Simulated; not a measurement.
Diamond, treated with HSE06 (plane waves, PAW).

An unreconstructed slab of the (111) face, relaxed with r²SCAN and run without spin polarization, is cut so that each outermost atom keeps one bond and has three dangling ones. This is not the usual cleavage plane, which leaves one dangling bond per surface atom and costs much less energy. The slab has 12 atoms, two equal faces of 5.489 Å² each and an energy of -3001.1327 eV. A bulk cell of 6 atoms with the same orientation and in-plane k mesh has -1505.3113 eV. Energies are extrapolated to zero smearing.

Numerical settings: plane-wave cutoff 500 eV, 12×12×1 k mesh (along the axes of the cell as run), gaussian smearing 0.02 eV, scalar-relativistic PAW data made under PBE.

Worked out: γ = (E_slab − N E_bulk per atom)/2A = [-3001.1327 − 12 × (-1505.3113/6)]/(2 × 5.489) = 0.8644 eV/Å². With 16.022 J/m² per eV/Å² this is 13.85 J/m², or 4.74 eV per surface cell and face.

Note: the run warned that the count of filled bands differs between k points; the run warned that its SCF threshold was loose for the stress; the run warned that its exchange threshold was loose for the stress.

The program is a quantum-chemistry and plane-wave code.
